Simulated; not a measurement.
Gas-phase electronic energies from the program, PBE0-D4/def2-TZVP geometries. CCSD(T)/CBS is the MP2 limit (def2-TZVPP, def2-QZVPP) plus CCSD(T) − MP2 in def2-TZVPP, frozen cores. Functionals use def2-TZVPP. B3LYP here is the variant with VWN-RPA as its local correlation; programs differ in this. One conformer a species, not always the lowest.

Consider the isomerisation: `C#CCCN` → `CC=C=CN`.

`C#CCCN`:

Cartesian coordinates in Å:
```
C -0.686 -1.658 -2.163
C -0.102 -0.934 -1.404
C 0.574 -0.055 -0.468
C -0.336 0.406 0.668
N 0.396 1.300 1.548
H -1.197 -2.299 -2.842
H 0.960 0.826 -0.990
H 1.444 -0.575 -0.050
H -0.756 -0.480 1.166
H -1.177 0.957 0.240
H -0.224 1.719 2.229
H 1.103 0.793 2.066
```

`CC=C=CN`:

```xyz
12

C     0.020   -1.225   -1.750
C    -0.801   -0.462   -0.756
C    -0.334    0.393    0.111
C     0.085    1.270    0.985
N     0.392    1.028    2.329
H    -0.100   -2.303   -1.607
H    -0.304   -1.002   -2.771
H     1.078   -0.978   -1.661
H    -1.876   -0.649   -0.779
H     0.152    2.316    0.694
H     1.178    1.565    2.663
H     0.509    0.049    2.543
```

```csv
level,ΔE (kcal/mol),difference from CCSD(T)/CBS
PBE0-D4,-8.9,-5.6
B3LYP-D4,-8.7,-5.4
ωB97M-V,-5.4,-2.1
B2PLYP,-5.6,-2.3
PBE,-11.4,-8.1
r2SCAN,-9.7,-6.4
PBE0,-9.0,-5.7
HF/def2-TZVPP,-2.3,1.0
MP2/def2-TZVPP,-1.1,2.2
SCS-MP2/def2-TZVPP,-1.1,2.2
CCSD(T)/def2-TZVPP,-3.5,-0.2
HF/def2-QZVPP,-2.3,1.0
MP2/def2-QZVPP,-1.0,2.3
SCS-MP2/def2-QZVPP,-1.0,2.3
MP2/CBS(def2),-0.9,2.4
CCSD/CBS(def2),-2.6,0.7
CCSD(T)/CBS,-3.3,0
```

Largest T1 diagnostic among the species: 0.012.

From PBE to PBE0 (25 % exact exchange), in def2-TZVPP and without D4, ΔE moves by +2.4 kcal/mol.

CCSD(T)/CBS has its own doubt, a few kJ/mol and more with outer-core shells, so smaller differences from it don't rank the levels.

Wall-clock times of runs on species here (12 atoms): PBE0-D4/def2-TZVPP single point (2 runs), 2.3 to 3.8 s each; B3LYP-D4/def2-TZVPP single point (2 runs), 4 to 6.5 s each; wB97M-V/def2-TZVPP single point (2 runs), 10 to 15 s each; PBE0-D4/def2-TZVP relaxation (2 runs), 21 to 28 s each; PBE0-D4/def2-TZVP vibrational analysis, 2.8 min; CCSD(T)/def2-TZVPP single point (2 runs), 2.7 to 3.6 min each. They ran on 4 threads of Arm Neoverse N1 (where recorded). Some hosts were shared, and the program was a development build.
